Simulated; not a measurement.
Input: A basis named .json is the Basis Set Exchange file of that set.

Input:
```yaml
crystal:
  periodic: [false, false, false]
  atoms:
    - {symbol: C, position_ang: [-0.15861997, -0.44840327, 0.84420222]}
    - {symbol: N, position_ang: [-0.05110176, 0.87639105, 0.02017386]}
    - {symbol: C, position_ang: [-0.06304151, -0.43537575, -0.65724438]}
    - {symbol: H, position_ang: [0.92160219, 1.19925050, -0.01676903]}
    - {symbol: H, position_ang: [-0.95121643, -0.63771648, -1.26523745]}
    - {symbol: H, position_ang: [0.86217217, -0.68803607, 1.21639129]}
    - {symbol: H, position_ang: [0.85512331, -0.70556113, -1.19734895]}
basis:
  gaussian:
    orbitals: cc-pVTZ
    fitting: {mean_field: def2-universal-jkfit, correlation: cc-pVTZ-RIFIT.json}
total_charge: -1
magnetization: {spin_polarized: false}
correlation: {method: mp2, electrons: outside_noble_gas}
```

Question: What final total energy does it print?

Answer: -132.96222 Eh (RI-MP2/cc-pVTZ). The basis has 146 functions.
